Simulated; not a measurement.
Gas-phase electronic energies from the program, PBE0-D4/def2-TZVP geometries. CCSD(T)/CBS is the MP2 limit (def2-TZVPP, def2-QZVPP) plus CCSD(T) − MP2 in def2-TZVPP, frozen cores. This one scheme is used for every species. DFT in def2-TZVPP. One conformer a species, not always the lowest.

Reaction (hydrogenolysis of a C–N bond): `CC(N)(F)S` + H₂ → `CC(F)S` + NH₃

```
    species  PBE-D4 energy (Eh)
`CC(N)(F)S`          -632.29786
         H₂            -1.16621
   `CC(F)S`          -576.97102
        NH₃           -56.51101
```

Problem. Work out ΔE.

Solution. ΔE = (-576.97102) + (-56.51101) − (-632.29786) − (-1.16621) = -0.01796 Eh = -47.2 kJ/mol. CCSD(T)/CBS gives -52.7 kJ/mol.

Largest T1 diagnostic among the species: 0.011.

Leaving LDA and LC-ωPBE aside and taking each functional with its dispersion term where it has one, the values, not all of them listed here, spread over 14.8 kJ/mol, from B2PLYP to revPBE-D4. LDA lies +17.8 kJ/mol from PBE without D4. The D4 term adds +9.8 kJ/mol with B3LYP and +5.2 kJ/mol with PBE0; it sums over pairs of atoms, weighted by their polarisabilities, and B3LYP, whose exchange is more repulsive, gets the larger term. From r2SCAN to r2SCAN0 (25 % exact exchange), in def2-TZVPP and without D4, ΔE moves by −4.1 kJ/mol.

B3LYP here is the variant with VWN-RPA as its local correlation; programs differ in this.

Wall-clock times of runs on species here (2 to 11 atoms): revPBE-D4/def2-TZVPP single point (4 runs), 0.1 to 5.5 s each; PBE0-D4/def2-TZVP vibrational analysis (4 runs), 0.15 s to 4.3 min each. They ran on 2 to 4 threads of various AMD EPYC and Intel Xeon processors (where recorded). Some hosts were shared, and the program was a development build.
